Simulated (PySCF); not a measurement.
Lewis adducts of Ga(CH3)3. Isolated molecules, 0 K electronic values unless said otherwise. One relaxed conformer stands for each flexible species; it need not be the lowest. Strings in code marks are SMILES.

Method: PBE-D3(BJ)/def2-TZVP // PBE0-D3(BJ)/def2-SVP in PySCF. Excitations are Tamm–Dancoff values on a coarser integration grid. The basis has no diffuse functions, so Rydberg states are missing or too high.

```tsv
species	T1 excitation (TDA) (eV)	HOMO (eV)
adduct with NH3 ([Ga(CH3)3(NH3)])	4.63	-5.50
free base N(CH3)3 (`CN(C)C`)	5.00	-4.74
adduct with pyridine ([Ga(CH3)3(pyridine)])	___	___
free base NCH	–	-8.99
free base H2S (`S`)	–	-6.19
adduct with S(CH3)2 ([Ga(CH3)3(S(CH3)2)])	4.94	-5.65
```

What belongs in the gaps?


- adduct with pyridine ([Ga(CH3)3(pyridine)]), T1 excitation (TDA) (eV): 2.60
- adduct with pyridine ([Ga(CH3)3(pyridine)]), HOMO (eV): -5.34
